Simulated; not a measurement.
The input, for the program:

```yaml
crystal:
  periodic: [false, false, false]
  atoms:
    - {symbol: O, position_ang: [0.000000, 0.000000, 0.000000]}
    - {symbol: C, position_ang: [0.000000, 0.000000, 2.243000]}
basis:
  gaussian: {orbitals: def2-SVP}
magnetization: {spin_polarized: true, initial_magnetization: 2}
hamiltonian: {xc: {name: r2SCAN}}
correlation: {method: bccd, electrons: outside_noble_gas}
output: {forces: true}
```

```sh
$ dft run in.yaml --threads 1 --pin off --events-out ev --progress --plain --max-ram 2393MiB
```

Log:

```
274 factors; integrals over basis functions are off by at most 3.6e-4 eV
mean field evaluation 1: about -3064.1379 eV, gradient 2.7e1 eV
mean field evaluation 2: about -3064.1390 eV, gradient 2.7e1 eV
mean field evaluation 4: about -3067.7343 eV, gradient 9.7e0 eV
mean field evaluation 8: about -3068.5839 eV, gradient 4.1e-1 eV
mean field evaluation 16: about -3068.6279 eV, gradient 3.9e-1 eV
mean field evaluation 32: about -3064.1379 eV, gradient 2.7e1 eV
mean field evaluation 64: about -3068.6325 eV, gradient 9.1e-7 eV
mean field evaluation 96: about -3068.9550 eV, gradient 7.6e-2 eV
mean field evaluation 128: about -3068.8107 eV, gradient 6.4e-1 eV
mean field evaluation 160: about -2971.2851 eV, gradient 8.6e1 eV
mean field -3068.95510096 eV, -112.7820197479 hartree, gradient 9.6e-7 eV, S^2 2.349440; 10 other end points of the search recorded, 0 dependent functions left out
2 core orbitals not correlated: weight in the atoms' cores, before any rotation towards them, 1.000 or more for the frozen orbitals, at most 0.000 for the correlated occupied ones
reference -3054.36547387 eV, -112.2458608415 hartree; 6, 4 occupied and 20, 22 virtual orbitals, 274 factors
second order -7.60795424 eV of doubles, -0.54817440 eV of singles
...
cycle  31  -8.25001597 eV  change    6.3e-5 eV  update   1.3e-5
cycle  32  -8.25000975 eV  change    6.2e-6 eV  update   8.2e-6
cycle  33  -8.25002045 eV  change   -1.1e-5 eV  update   4.7e-6
cycle  34  -8.25002444 eV  change   -4.0e-6 eV  update   3.5e-6
cycle  35  -8.25002294 eV  change    1.5e-6 eV  update   2.7e-6
cycle  36  -8.25001769 eV  change    5.3e-6 eV  update   1.7e-6
cycle  37  -8.25001760 eV  change    8.3e-8 eV  update   1.0e-6
cycle  38  -8.25001647 eV  change    1.1e-6 eV  update   5.4e-7
cycle  39  -8.25001698 eV  change   -5.0e-7 eV  update   2.6e-7
cycle  40  -8.25001715 eV  change   -1.7e-7 eV  update   1.5e-7
WARN: the results are in doubt because among natural orbitals full CI differs from the method by -0.308 eV
the calculation of the forces begins
Total energy: -3062.61549102 eV, -112.5490433797 hartree
Atom 0 at     0.000000     0.000000     0.000000 Å, force     0.000000     0.000000     1.736820 eV/Å
Atom 1 at     0.000000     0.000000     2.243000 Å, force     0.000000    -0.000000    -1.736820 eV/Å
Dipole moment:     0.000000     0.000000     0.231505 e Å
In doubt: among natural orbitals full CI differs from the method by -0.308 eV
```

Forces (eV/Å):
```
O    0.000  0.000  1.737
C    0.000  0.000 -1.737
```

Ran on 1 thread of Arm Neoverse V1, shared host: 10 s wall, 0.13 GiB peak host memory.
